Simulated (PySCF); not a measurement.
These are CAM-B3LYP-D3(BJ)/def2-TZVP (PySCF 2.14.0) values and carry that method's errors. Gas-phase values, no solvent. Delta-SCF ions had no search for a lower state. Excitations are Tamm–Dancoff values on a coarser integration grid. The basis has no diffuse functions, so Rydberg states are missing or too high.

Reference species (SMILES): `C1CC1C` (neutral, multiplicity 1).

| Quantity | Result |
|---|---|
| HOMO | -9.30 eV |
| T1 excitation (TDA) | 8.04 eV |
| vertical ionisation energy (Delta-SCF) | 10.22 eV |

After one change: the HOMO rises by 1.05 eV; the T1 excitation (TDA) falls by 3.56 eV; the vertical ionisation energy (Delta-SCF) falls by 1.04 eV.

What was changed between the two runs? The new species is one of these.
A) `C=CCC` (C–C–C–C torsion 120°)
B) `C/C=C\C`
C) `C1CCC1`

B, `C/C=C\C`
